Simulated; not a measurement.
Computed with an electronic-structure code on PBE0-D4/def2-TZVP structures; ΔE is electronic, products minus reactants. CBS: MP2 limit from def2 TZ/QZ plus the TZ coupled-cluster correction, frozen cores. This one scheme is used for every species. DFT in def2-TZVPP. One conformer a species, not always the lowest.

Consider the hydrogenolysis of a C–C bond: `CC#CCCC` + H₂ → `C#CCCC` + CH₄.

`CC#CCCC`:

```xyz
16

C    -1.132   -2.850   -0.543
C    -0.936   -1.412   -0.512
C    -0.782   -0.220   -0.487
C    -0.564    1.219   -0.454
C     0.882    1.604   -0.134
C     1.332    1.138    1.238
H    -0.396   -3.360    0.084
H    -2.126   -3.119   -0.176
H    -1.033   -3.240   -1.559
H    -0.853    1.647   -1.420
H    -1.233    1.666    0.292
H     0.968    2.693   -0.207
H     1.537    1.184   -0.903
H     2.368    1.424    1.433
H     0.711    1.575    2.025
H     1.258    0.051    1.322
```

H₂:

Z-matrix (Å, degrees):
```
H
H 1 0.746
```

`C#CCCC`:

Cartesian coordinates in Å:
```
C -1.386 2.678 0.148
C -0.967 1.607 -0.198
C -0.445 0.309 -0.588
C 0.418 -0.341 0.494
C 0.949 -1.694 0.060
H -1.761 3.627 0.449
H 0.142 0.421 -1.507
H -1.281 -0.353 -0.838
H -0.177 -0.442 1.406
H 1.245 0.331 0.738
H 1.563 -2.148 0.841
H 0.134 -2.387 -0.166
H 1.567 -1.608 -0.839
```

CH₄:

Cartesian coordinates in Å:
```
C 0.000 0.000 0.000
H 0.484 0.618 -0.756
H 0.064 -1.048 -0.292
H -1.047 0.289 0.089
H 0.499 0.141 0.959
```

```tsv
species	BHLYP energy (Eh)
`CC#CCCC`	-234.53899
H₂	-1.17003
`C#CCCC`	-195.22805
CH₄	-40.50253
```

(1) Work out ΔE.

Largest T1 diagnostic among the species: 0.010.

Results:

(1) ΔE = (-195.22805) + (-40.50253) − (-234.53899) − (-1.17003) = -0.02156 Eh = -13.5 kcal/mol. CCSD(T)/CBS gives -11.8 kcal/mol.

Leaving LDA and LC-ωPBE aside and taking each functional with its dispersion term where it has one, the values, not all of them listed here, spread over 3.6 kcal/mol, from B2PLYP to revPBE-D4. LDA lies +2.3 kcal/mol from PBE without D4. In def2-TZVPP, CCSD(T) changes the Hartree–Fock value by +3.5 kcal/mol (the triples alone add +0.8 kcal/mol) and MP2 changes it by +4.9 kcal/mol.

Wall times of runs on species here (2 to 16 atoms): revPBE-D4/def2-TZVPP single point (4 runs), 0.1 to 6 s each on 2 to 4 threads, plus one NVIDIA H100 GPU for one of the runs; PBE0-D4/def2-TZVP vibrational analysis (4 runs), 0.15 s to 2.6 min each on 2 to 4 threads, plus one NVIDIA H100 GPU for one of the runs. They ran on AMD EPYC 7R13 or Arm Neoverse V1 (where recorded). Some hosts and some GPUs were shared, and the program was a development build.
